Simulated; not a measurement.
Born–Oppenheimer molecular dynamics of CH₅B (7 atoms, charge 0, multiplicity 1). It starts from a relaxed structure.

Level of theory: RKS r2SCAN-D4/def2-SVP.

```yaml
ensemble: NVE (velocity Verlet)
time_step: 1 fs
steps_asked: 250
starting_velocities_drawn_for: 400 K
seed: 108743
```

Frames 10 fs apart, positions in Å, forces in eV/Å.

Velocities at 90 fs (Å/ps):

```
B 0.34 -0.99 -0.11
H 3.18 4.60 6.79
C 4.05 0.87 1.69
H -19.44 13.34 8.34
H -6.01 4.66 -7.60
H -28.07 -18.82 -17.19
H -1.54 -3.52 -9.23
```

```xyz
7
Properties=species:S:1:pos:R:3:forces:R:3 time_fs=90 energy_less_start_eV=0.131 T=211
B 0.022 0.018 -0.017 -0.13 -0.03 0.02
H 0.050 0.003 1.192 -0.15 0.02 0.04
C 1.356 0.070 -0.780 0.25 2.71 -0.69
H 1.564 -0.944 -0.977 0.67 -2.15 -0.01
H 1.377 0.487 -1.836 -0.30 -0.09 0.99
H 2.172 0.536 -0.185 -0.10 -0.45 -0.34
H -1.022 -0.108 -0.599 -0.24 -0.01 -0.01
7
Properties=species:S:1:pos:R:3:forces:R:3 time_fs=100 energy_less_start_eV=0.100 T=253
B 0.019 0.010 -0.017 0.42 0.35 -0.05
H -0.003 0.034 1.179 -0.06 -0.09 0.36
C 1.366 0.085 -0.787 0.40 1.32 0.19
H 1.516 -0.996 -0.869 0.19 -0.72 -0.50
H 1.275 0.553 -1.816 0.35 -0.66 0.89
H 2.281 0.438 -0.205 -1.06 -0.14 -0.71
H -1.011 -0.140 -0.610 -0.25 -0.05 -0.17
7
Properties=species:S:1:pos:R:3:forces:R:3 time_fs=110 energy_less_start_eV=0.122 T=223
B 0.024 0.019 -0.009 -0.34 -0.11 -0.09
H -0.089 0.002 1.194 0.20 0.09 0.07
C 1.360 0.088 -0.775 1.75 0.14 -0.81
H 1.519 -1.021 -0.983 -0.02 0.56 0.34
H 1.323 0.476 -1.843 -0.14 -0.14 1.04
H 2.335 0.473 -0.280 -1.55 -0.61 -0.54
H -1.003 -0.170 -0.634 0.11 0.07 -0.01
7
Properties=species:S:1:pos:R:3:forces:R:3 time_fs=120 energy_less_start_eV=0.151 T=183
B 0.020 0.022 -0.006 -0.15 -0.26 -0.12
H -0.034 0.029 1.219 -0.05 0.04 -0.39
C 1.363 0.076 -0.786 1.44 -0.18 0.33
H 1.567 -1.057 -0.979 -0.15 1.43 0.25
H 1.266 0.540 -1.805 0.21 -0.32 0.64
H 2.278 0.514 -0.198 -1.46 -0.83 -1.11
H -0.994 -0.151 -0.679 0.16 0.11 0.40
7
Properties=species:S:1:pos:R:3:forces:R:3 time_fs=130 energy_less_start_eV=0.154 T=177
B 0.023 0.012 -0.022 -0.45 0.18 0.61
H 0.000 0.090 1.194 0.01 -0.14 -0.13
C 1.354 0.070 -0.786 2.27 -0.48 0.59
H 1.673 -1.041 -0.961 -0.54 1.48 0.05
H 1.293 0.580 -1.766 0.11 -0.31 0.05
H 2.249 0.511 -0.167 -1.51 -0.67 -1.05
H -1.054 -0.089 -0.570 0.10 -0.07 -0.13
7
Properties=species:S:1:pos:R:3:forces:R:3 time_fs=140 energy_less_start_eV=0.155 T=172
B 0.005 0.016 -0.014 0.63 -0.01 -0.07
H 0.022 0.059 1.188 -0.06 -0.02 0.21
C 1.367 0.069 -0.786 1.33 -0.71 1.03
H 1.677 -1.012 -1.063 -0.31 1.10 0.80
H 1.352 0.493 -1.778 -0.21 0.65 -0.66
H 2.212 0.562 -0.160 -1.10 -0.95 -1.02
H -1.058 -0.086 -0.550 -0.28 -0.06 -0.29
7
Properties=species:S:1:pos:R:3:forces:R:3 time_fs=150 energy_less_start_eV=0.140 T=197
B 0.009 0.021 -0.008 0.65 -0.16 -0.25
H -0.011 0.001 1.196 -0.06 0.01 0.14
C 1.367 0.073 -0.801 0.97 -0.87 3.20
H 1.647 -1.024 -0.881 -0.33 0.68 -0.36
H 1.283 0.545 -1.729 0.03 0.57 -2.11
H 2.257 0.495 -0.217 -1.07 -0.29 -0.60
H -1.019 -0.108 -0.621 -0.19 0.07 -0.02
7
Properties=species:S:1:pos:R:3:forces:R:3 time_fs=160 energy_less_start_eV=0.177 T=146
B 0.039 0.015 -0.015 -1.07 0.05 0.18
H -0.072 -0.040 1.196 0.22 0.03 -0.16
C 1.354 0.088 -0.780 1.11 -0.63 2.65
H 1.516 -0.997 -0.946 0.28 -0.31 0.37
H 1.301 0.397 -1.755 -0.28 1.37 -2.93
H 2.245 0.527 -0.265 -0.46 -0.48 -0.26
H -1.004 -0.080 -0.650 0.20 -0.04 0.14
7
Properties=species:S:1:pos:R:3:forces:R:3 time_fs=170 energy_less_start_eV=0.179 T=145
B 0.016 0.013 -0.015 0.23 0.16 0.08
H 0.011 -0.058 1.207 -0.13 -0.01 -0.30
C 1.365 0.093 -0.790 -0.03 -0.35 3.48
H 1.530 -0.980 -0.833 0.17 -1.07 -0.26
H 1.302 0.435 -1.746 -0.12 1.11 -3.29
H 2.273 0.457 -0.277 -0.30 0.15 0.04
H -1.022 -0.091 -0.653 0.18 0.02 0.26
7
Properties=species:S:1:pos:R:3:forces:R:3 time_fs=180 energy_less_start_eV=0.127 T=217
B 0.012 0.021 -0.017 0.48 -0.14 -0.02
H 0.022 -0.074 1.188 0.00 0.07 0.09
C 1.368 0.081 -0.796 -0.58 0.16 2.79
H 1.570 -0.977 -0.863 0.31 -1.16 -0.14
H 1.364 0.460 -1.754 -0.14 0.96 -2.64
H 2.200 0.507 -0.227 0.13 0.03 0.13
H -1.048 -0.098 -0.565 -0.20 0.09 -0.22
7
Properties=species:S:1:pos:R:3:forces:R:3 time_fs=190 energy_less_start_eV=0.067 T=299
B 0.021 0.016 -0.020 0.03 0.03 0.05
H 0.025 -0.029 1.179 0.03 -0.04 0.29
C 1.359 0.073 -0.787 -0.15 0.06 0.88
H 1.650 -0.964 -0.939 0.23 -0.83 0.22
H 1.357 0.445 -1.785 -0.19 0.75 -1.18
H 2.143 0.540 -0.191 0.40 0.07 0.05
H -1.046 -0.026 -0.551 -0.35 -0.04 -0.30
7
Properties=species:S:1:pos:R:3:forces:R:3 time_fs=200 energy_less_start_eV=0.058 T=313
B 0.009 0.010 -0.013 0.37 0.29 -0.05
H 0.025 -0.011 1.200 -0.19 -0.14 -0.05
C 1.367 0.065 -0.791 -0.34 0.10 0.13
H 1.724 -0.986 -0.865 -0.22 0.06 -0.41
H 1.255 0.551 -1.776 0.22 -0.46 -0.08
H 2.191 0.540 -0.251 0.08 0.27 0.27
H -1.042 0.029 -0.627 0.08 -0.12 0.19
```

Of the whole run (250 fs, mean temperature of the second half 199 K): The conserved energy stayed within 2.7 meV per atom of its start (net change 1.4 meV per atom), so the integration is sound. Over the second half the temperature averaged 0.50 of the 400 K drawn at the start: a run that starts near a minimum puts about half its kinetic energy into the potential. A run of 0.25 ps of so small a system gives no equilibrium averages.

The run took 6.4 min on 1 thread of Arm Neoverse V1, with other jobs on the host, peak memory 0.095 GiB.
